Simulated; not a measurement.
Coupled-cluster diagnostics for C6H12, a cluster cut from cubic diamond.

Geometry of the singlet (PBE0-D4/def2-SVP):

```xyz
18

C    -0.343    0.521   -1.336
C     0.944    0.782    0.819
C    -0.023   -1.462    0.190
C    -0.944   -0.782   -0.819
C     0.343   -0.522    1.336
C     0.023    1.462   -0.191
H    -1.039    1.017   -2.032
H     0.568    0.293   -1.920
H     1.164    1.463    1.657
H     1.914    0.565    0.334
H    -0.491   -2.380    0.581
H     0.903   -1.781   -0.324
H    -1.914   -0.565   -0.333
H    -1.165   -1.463   -1.657
H    -0.568   -0.293    1.920
H     1.039   -1.017    2.032
H    -0.903    1.782    0.323
H     0.491    2.380   -0.581
```

Correlated methods freeze 6 core orbitals.

(1) Estimate the CCSD(T) correlation energy, the shares of MP2 and (T), T1 and the reference's ⟨S²⟩ for: charge 0, singlet, own geometry in def2-SVP; charge 1, doublet, vertical in def2-SVP; and the rough time on 4 threads of Arm Neoverse V1 on a shared host.

Answers

(1) 
```json
{"state": "charge 0, singlet, own geometry", "basis": "def2-SVP", "correlation (eV)": "-26.184", "MP2 share (%)": "89.1", "(T) share (%)": "3.0", "T1": "0.007", "⟨S²⟩ (pure)": "0.00 (0.00)", "wall time": "27 s"}
{"state": "charge 1, doublet, vertical", "basis": "def2-SVP", "correlation (eV)": "-26.170", "MP2 share (%)": "88.6", "(T) share (%)": "3.6", "T1": "0.039", "⟨S²⟩ (pure)": "0.77 (0.75)", "wall time": "2.5 min"}
```
Customary marks for T1 are 0.02 (closed shells), 0.045 (open shells) and about 0.05 (3d metals). T1 exceeds 0.02 in 1 of 2 rows and 0.045 in 0; the higher it lies, the less the single-reference result can be trusted.
